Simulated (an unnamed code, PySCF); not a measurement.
System: germanium atom, Ge, charge 0, multiplicity 3.

Property: electron affinity (to the quartet state of charge -1; a negative value means that the extra electron is unbound and the number depends on the basis; each state is the SCF solution reached for its spin), in eV. Valence correlation only, unless marked. Open shells are spin-unrestricted. No spin-orbit coupling. The frozen core is the preceding noble-gas configuration, with the filled d and f shells of earlier blocks. No relativistic terms. Anions need diffuse functions: aug- sets have them; def2-D sets add few. Basis-set limits of correlation are two-point, X^-3; Hartree-Fock from the larger set.

| level | program | electron affinity (eV) | minus last row |
|---|---|---|---|
| HF/def2-SVPD | unnamed code | 0.50 | -0.89 |
| HF/aug-cc-pVTZ | unnamed code | 0.88 | -0.51 |
| HF/def2-TZVPPD | unnamed code | 0.53 | -0.86 |
| HF/def2-QZVPPD | unnamed code | 0.78 | -0.61 |
| SVWN5/def2-TZVPD | unnamed code | 1.05 | -0.34 |
| PBE/def2-TZVPD | unnamed code | 0.95 | -0.44 |
| BHLYP/def2-TZVPD | unnamed code | 0.74 | -0.65 |
| M06-2X/def2-TZVPD | PySCF | 0.93 | -0.46 |
| MP2/def2-SVPD | unnamed code | 0.85 | -0.54 |
| MP2/def2-TZVPPD | unnamed code | 0.96 | -0.43 |
| MP2/aug-cc-pVQZ | unnamed code | 1.36 | -0.03 |
| MP2/CBS(aug-cc-pVTZ,aug-cc-pVQZ) | unnamed code | 1.38 | -0.01 |
| SCS-MP2/def2-SVPD | unnamed code | 0.72 | -0.67 |
| CCSD/def2-SVPD | unnamed code | 0.81 | -0.58 |
| CCSD/aug-cc-pVTZ | unnamed code | 1.31 | -0.08 |
| CCSD/def2-TZVPPD | unnamed code | 0.93 | -0.46 |
| CCSD(T)/aug-cc-pVDZ | unnamed code | 1.27 | -0.12 |
| CCSD(T)/aug-cc-pVTZ | unnamed code | 1.36 | -0.03 |
| CCSD(T)/def2-TZVPPD | unnamed code | 0.96 | -0.43 |
| CCSD(T)/def2-QZVPPD | unnamed code | 1.26 | -0.13 |
| CCSD(T)/CBS(aug-cc-pVTZ,aug-cc-pVQZ) | unnamed code | 1.39 | 0.00 |

The unnamed code is a first-principles code.
